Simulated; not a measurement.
**What C2HF3 (trifluoroethylene) costs**

C2HF3 has 6 atoms, charge 0, and is taken as a singlet. SMILES: `FC=C(F)F`. The coordinates come from a PBE0-D4/def2-TZVP relaxation.

```
atom    x (Å)    y (Å)    z (Å)
   F  -0.8860  -0.7756   1.3119
   C  -0.3533   0.1816   0.5536
   C   0.3427  -0.1213  -0.5266
   F   0.5778  -1.3341  -0.9553
   F   0.8855   0.7870  -1.3031
   H  -0.5246   1.1984   0.8734
```

Program: an electronic-structure code. Hardware: 1 thread of Arm Neoverse V1, shared host, so times are rough. The program fits the integrals of SCF and DFT runs by default. Its times include its search for lower SCF states.

Q: Estimate their order by wall time, quickest first.
A. energy at CCSD/def2-SVPD, 5 core orbitals frozen
B. energy at HF/def2-SVPD
C. energy at HF/STO-3G

A: C (0.18 s), B (5.1 s), A (53 s).
